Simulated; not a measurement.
in.yaml

```yaml
crystal:
  periodic: [false, false, false]
  atoms:
    - {symbol: W, position_ang: [0.000000, 0.000000, 0.000000]}
    - {symbol: C, position_ang: [0.000000, 0.000000, 1.723600]}
basis:
  gaussian: {orbitals: def2-SVP, fitting: {mean_field: def2-universal-jkfit}}
total_charge: 1
magnetization: {spin_polarized: false, initial_magnetization: 3}
correlation: {method: mp2, frozen_orbitals: {W: 0}}
scf: {omitted_lower_state_checks: [cluster_reference]}
```

```sh
$ dft run in.yaml --threads 1 --pin off --events-out ev --progress --plain --max-ram 2393MiB
```

One thing in this input was set wrong on purpose, beside settings that are merely unusual. What is the gravest fault, and what does the program do?

Wrong frozen-orbital counts. How the run ends: refused.
```
these checks for a lower state are left out or cut short: cluster_reference
Error: "frozen_orbitals" has no count for C
```

Run time: the MP2/def2-SVP run behind this (2 atoms in its input) lasted 0.06 s of wall time on one thread of Arm Neoverse V2. The host was shared with other jobs. The program was a development build.
